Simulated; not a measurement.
## BSiGeH⁺ (H-bridged), doublet: the ladder up to RCCSDT(Q)

Geometry: that of the BSiGeH (H-bridged), singlet, kept fixed.

```xyz
4

B     0.0000   -1.1580    0.5991
Si    0.0000    0.3159    1.8111
Ge    0.0000    0.0714   -0.8142
H     0.0000   -1.5281    1.7861
```

Basis cc-pVDZ. Correlated methods freeze the noble-gas cores and the filled d shells of p-block atoms, which leaves 11 electrons in 44 orbitals. Prefix R: restricted or restricted open-shell reference; prefix U: unrestricted. No spin–orbit coupling is included, and no scalar relativity.

Full CI isn't at hand for all of this; RCCSDT(Q) serves as the reference, and is uncertain by about the last step of the cluster series. The frozen core follows each run's orbitals, which can shift R against U totals by a few meV for light atoms and by up to 0.1 eV past Ca.

HF rows are the lowest solutions found. Coupled cluster chose its determinant by trial CCSD, here up to 0.04 eV above the lowest Hartree–Fock solution of its kind, and MP2 stands on that determinant too. For open shells CISD is restricted-active-space CI with the open shells as a complete middle space.

The UHF ⟨S²⟩ is 0.891 and the ⟨S²⟩ of the determinant under UCCSD is 0.877. The T1 diagnostic (RCCSD) is 0.0377 and the largest doubles amplitude (RCCSD) is 0.088.

```tsv
level	E − E(determinant under the R cluster runs) (eV)
RMP2	-6.2958
RCCSD	-7.1461
RCCSD(T)	-7.5899
```

Task: Estimate how far RCCSDT(Q) in cc-pVDZ lies from RCCSD(T). The table doesn't fix it; the size of (T) and the diagnostics are the guide.

Result: RCCSDT(Q) in cc-pVDZ lies 2.00 kcal/mol below RCCSD(T), which is 20 % of the (T) step (-10.23 kcal/mol). T1 is raised, but (T) still catches most of what CCSD lacks. The miss exceeds 1 kcal/mol.

The other levels:

```json
{"level": "RHF†", "E − E(RCCSDT(Q)) (kcal/mol)": "176.06", "share of correlation (%)": "–", "wall time": "–"}
{"level": "CISD†", "E − E(RCCSDT(Q)) (kcal/mol)": "36.58", "share of correlation (%)": "–", "wall time": "9 s"}
{"level": "BCCD(T)", "E − E(RCCSDT(Q)) (kcal/mol)": "1.93", "share of correlation (%)": "98.91", "wall time": "25 s"}
{"level": "RCCSDT", "E − E(RCCSDT(Q)) (kcal/mol)": "1.00", "share of correlation (%)": "99.44", "wall time": "–"}
```

A dagger marks rows that describe another state than the reference (another or a broken symmetry, a higher spin or other natural occupations), so the difference isn't the method's error.

The correlation energy at RCCSDT(Q), counted from the determinant under the R cluster runs, is -7.677 eV. That run took 23 s on 2 threads of AMD EPYC 7R13 with a shared H100 80 GB, shared host.

Run but not shown, since their state or frozen core can't be matched to the reference's or they repeat it: UHF, UMP2, UCCSD, UCCSD(T), UCCSDT, UCCSDT(Q).

Times hold each run's SCF and search for its determinant on a shared host, so for small cases they say little of a method's own cost; they ran on 1 thread of AMD EPYC 7R13.
